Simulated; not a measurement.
**How far each method lies from UCCSDT(Q) for [H···H···SiH], doublet**

Geometry: a point of a hydrogen-transfer path between rigid fragments, not a stationary point.

| atom | x (Å) | y (Å) | z (Å) |
| --- | --- | --- | --- |
| H | -2.4021 | 0.0479 | 0.0000 |
| H | -1.5121 | 0.0479 | 0.0000 |
| Si | 0.1219 | 0.0479 | 0.0000 |
| H | 0.5183 | -1.4316 | 0.0000 |

Basis cc-pVTZ. Only valence electrons are correlated (noble-gas cores frozen), which leaves 7 electrons in 71 orbitals. R marks a restricted (for open shells ROHF) determinant, U an unrestricted one. Active spaces: valence = (7e, 7o) chosen from the atoms' valence shells.

Full CI isn't at hand for all of this; UCCSDT(Q) serves as the reference, and is uncertain by about the last step of the cluster series. The frozen core follows each run's orbitals, which can shift R against U totals by a few meV.

Unrestricted rows (U) aren't spin-pure: their determinants' ⟨S²⟩ exceeds S(S+1) by up to 0.15, so they mix in states of higher spin.

The UHF ⟨S²⟩ is 0.903 and the T1 diagnostic (RCCSD) is 0.0231. The largest doubles amplitude (RCCSD) is 0.091 and the T1 diagnostic (UCCSD) is 0.0475.

Problem. From what is known of these methods and the diagnostics, rank them by the size of their error in total energy against UCCSDT(Q) in cc-pVTZ, smallest first (an estimate: the text doesn't fix the numbers).
A. RCCSDT(Q)
B. CASSCF (valence space)
C. RMP2
D. UCCSD
E. UHF

Solution. A (1 meV), D (179 meV), C (1003 meV), B (2977 meV), E (4442 meV).

All errors are against UCCSDT(Q) in cc-pVTZ. Within each family the higher level lies nearer, as is usual though not guaranteed.

Natural occupations of CASSCF (valence space) about the gap: 1.979 1.968 1.914 1.000 0.087 0.028 0.024; effectively unpaired electrons, Σ n²(2−n)², 1.07.

Time and hardware: 17 timed runs behind this (inputs of 4 atoms) took 1.4 s to 1.8 min of wall time each (median 4.1 s), on one thread of Arm Neoverse V1. Of these: CCSD(T)/cc-pVTZ (2 runs), 16 to 19 s each; CCSDT(Q)/cc-pVTZ (2 runs), 1.8 min each. Launch command: `dft run in.yaml --threads 1 --pin off --events-out ev --progress --plain --max-ram 2393MiB`. Each time covers all that its run computed. The hosts were shared with other jobs. The program was a development build.
